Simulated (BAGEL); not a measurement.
**HF/6-31G(d) (density fitting with qzvpp-jkfit, spherical functions) run of [H2PO3]− (SMILES O=[PH]([O-])O)**

What is the energy change on altering one bond length of [H2PO3]− at HF/6-31G* (density fitting with qzvpp-jkfit, spherical functions)? 

The results are computed with BAGEL 1.2.2.

6 further runs of the same task are left out: 6 that didn't finish.

## 1. The structure to begin with

[H2PO3]− has 6 atoms, charge -1, and is taken as a singlet. As SMILES, `O=[PH]([O-])O`. The shape is that of a GFN2-xTB optimisation. This is one conformer, not always the lowest.

Bond lengths: O1–P2 1.478 Å, P2–O3 1.490 Å, P2–O4 1.669 Å, P2–H5 1.411 Å, O4–H6 0.954 Å. Angles: O1–P2–O3 121.5°, O1–P2–O4 109.9°, O3–P2–O4 106.6°, O1–P2–H5 109.7°, O3–P2–H5 109.4°, O4–P2–H5 96.9°, P2–O4–H6 99.6°.

## 2. The energy at HF/6-31G(d) (density fitting with qzvpp-jkfit, spherical functions)

The input, input.json:

```json
{ "bagel": [

{
  "title": "molecule",
  "basis": "6-31gs.json",
  "df_basis": "qzvpp-jkfit",
  "angstrom": true,
  "geometry": [
    { "atom": "O", "xyz": [    0.714860,   -1.359840,    0.938330 ] },
    { "atom": "P", "xyz": [    0.227570,   -0.367700,   -0.042200 ] },
    { "atom": "O", "xyz": [   -0.699720,   -0.752210,   -1.142740 ] },
    { "atom": "O", "xyz": [   -0.483020,    0.915680,    0.752800 ] },
    { "atom": "H", "xyz": [    1.319120,    0.348530,   -0.576460 ] },
    { "atom": "H", "xyz": [   -1.078800,    1.215540,    0.070270 ] }
  ]
},
{
  "title": "hf",
  "charge": -1
},
{
  "title": "print",
  "file": "orbitals.molden",
  "orbitals": true
}

]}
```

The basis set 6-31G* is read from a file made from the Basis Set Exchange's data (not shown).

Started as:

```console
BAGEL_NUM_THREADS=1 BAGEL input.json > input.out
```

Log:

```text
* using 1 threads per process

  ===============================================================
  ===============================================================

  *** Geometry ***

  { "atom" : "O", "xyz" : [      1.350890,     -2.569725,      1.773187 ] },
  { "atom" : "P", "xyz" : [      0.430045,     -0.694852,     -0.079746 ] },
  { "atom" : "O", "xyz" : [     -1.322279,     -1.421471,     -2.159466 ] },
  { "atom" : "O", "xyz" : [     -0.912776,      1.730384,      1.422586 ] },
  { "atom" : "H", "xyz" : [      2.492776,      0.658626,     -1.089352 ] },
  { "atom" : "H", "xyz" : [     -2.038637,      2.297038,      0.132791 ] },

  Number of auxiliary basis functions:      395

  Since a DF basis is specified, we compute 2- and 3-index integrals:
    o Being stored without compression. Storage requirement is 0.013 GB

  Number of basis functions:       64
  Number of electrons      :       41

    * METHOD: MOLECULE                             0.12

  *** RHF ***

  === Nuclear Repulsion ===
   185.8932286898

      * DIIS with orbital gradients will be used.

  === RHF iteration (6-31gs.json) ===
      0       -566.14619674          0.03408578           0.03
      1       -566.38645083          0.02342677           0.03
      2       -566.55892114          0.00170288           0.03
      3       -566.56001741          0.00077205           0.03
      4       -566.56022621          0.00014273           0.03
      5       -566.56023586          0.00004162           0.03
      6       -566.56023687          0.00001284           0.03
      7       -566.56023701          0.00000339           0.03
      8       -566.56023701          0.00000189           0.03
      9       -566.56023702          0.00000040           0.03
     10       -566.56023702          0.00000017           0.03
     11       -566.56023702          0.00000006           0.03
     12       -566.56023702          0.00000002           0.03
     13       -566.56023702          0.00000001           0.03
    * SCF iteration converged.

    * Permanent dipole moment:
           (    0.086721,    -1.320591,     0.308586) a.u.

    * METHOD: HF                                   0.43

    * METHOD: PRINT                                0.01

  ===============================================================
```

It took 0.72 s on 1 thread of Arm Neoverse V2, shared host; peak memory 0.081 GiB.

## 3. The distorted shape at the same level

The input, calc.json:

```json
{ "bagel": [

{
  "title": "molecule",
  "basis": "6-31gs.json",
  "df_basis": "qzvpp-jkfit",
  "angstrom": "true",
  "geometry": [
    { "atom": "O", "xyz": [    1.178507,   -1.167584,    1.488602 ] },
    { "atom": "P", "xyz": [    0.691217,   -0.175444,    0.508072 ] },
    { "atom": "O", "xyz": [   -0.699720,   -0.752210,   -1.142740 ] },
    { "atom": "O", "xyz": [   -0.019373,    1.107936,    1.303072 ] },
    { "atom": "H", "xyz": [    1.782767,    0.540786,   -0.026188 ] },
    { "atom": "H", "xyz": [   -0.615153,    1.407796,    0.620542 ] }
  ]
},
{ "title": "hf", "charge": -1 },
{ "title": "print", "file": "orbitals.molden", "orbitals": "true" }

]}
```

The basis set 6-31G* is read from a file made from the Basis Set Exchange's data (not shown).

Started as:

```console
BAGEL_NUM_THREADS=1 BAGEL calc.json > calc.out
```

Log:

```text
* using 1 threads per process

  ===============================================================
  ===============================================================

  *** Geometry ***

  { "atom" : "O", "xyz" : [      2.227055,     -2.206414,      2.813050 ] },
  { "atom" : "P", "xyz" : [      1.306211,     -0.331541,      0.960117 ] },
  { "atom" : "O", "xyz" : [     -1.322279,     -1.421471,     -2.159466 ] },
  { "atom" : "O", "xyz" : [     -0.036610,      2.093696,      2.462449 ] },
  { "atom" : "H", "xyz" : [      3.368941,      1.021937,     -0.049488 ] },
  { "atom" : "H", "xyz" : [     -1.162471,      2.660349,      1.172654 ] },

  Number of auxiliary basis functions:      395

  Since a DF basis is specified, we compute 2- and 3-index integrals:
    o Being stored without compression. Storage requirement is 0.013 GB

  Number of basis functions:       64
  Number of electrons      :       41

    * METHOD: MOLECULE                             0.11

  *** RHF ***

  === Nuclear Repulsion ===
   165.7147167760

      * DIIS with orbital gradients will be used.

  === RHF iteration (6-31gs.json) ===
      0       -565.71755846          0.04004654           0.03
      1       -565.37411769          0.04909180           0.03
      2       -566.32720191          0.00949624           0.03
      3       -566.36668154          0.00351560           0.03
      4       -566.37727366          0.00139108           0.03
      5       -566.38037363          0.00069366           0.03
      6       -566.38109856          0.00031223           0.03
      7       -566.38119672          0.00008039           0.03
      8       -566.38120255          0.00002650           0.03
      9       -566.38120306          0.00001453           0.03
     10       -566.38120326          0.00000888           0.03
     11       -566.38120340          0.00000591           0.03
     12       -566.38120349          0.00000430           0.03
     13       -566.38120355          0.00000260           0.03
     14       -566.38120357          0.00000093           0.03
     15       -566.38120357          0.00000048           0.03
     16       -566.38120357          0.00000019           0.03
     17       -566.38120358          0.00000008           0.03
     18       -566.38120357          0.00000005           0.03
     19       -566.38120358          0.00000002           0.03
     20       -566.38120358          0.00000002           0.03
     21       -566.38120357          0.00000001           0.03
     22       -566.38120358          0.00000001           0.03
    * SCF iteration converged.

    * Permanent dipole moment:
           (   -0.302301,    -1.511760,    -0.203267) a.u.

    * METHOD: HF                                   0.67

    * METHOD: PRINT                                0.01

  ===============================================================
```

Wall time 0.95 s (1 thread of Arm Neoverse V2, shared host); peak memory 0.081 GiB.

## 4. What came out

At HF/6-31G* (density fitting with qzvpp-jkfit, spherical functions):

```
                                                              quantity          value
                                             first shape: total energy  -566.56024 Eh
                                              first shape: HOMO energy       -5.79 eV
                                              first shape: LUMO energy       11.27 eV
    first shape: HOMO–LUMO gap (to an unbound level, set by the basis)       17.06 eV
                                         distorted shape: total energy  -566.38120 Eh
                                          distorted shape: HOMO energy       -4.12 eV
                                          distorted shape: LUMO energy        9.37 eV
distorted shape: HOMO–LUMO gap (to an unbound level, set by the basis)       13.50 eV
     energy change with the P2–O3 bond stretched from 1.490 to 2.234 Å       4.872 eV
```

With the P2–O3 bond stretched from 1.490 to 2.234 Å the energy rises by 4.87 eV (112 kcal/mol). The first shape isn't relaxed at this level, so the change isn't measured from a minimum.
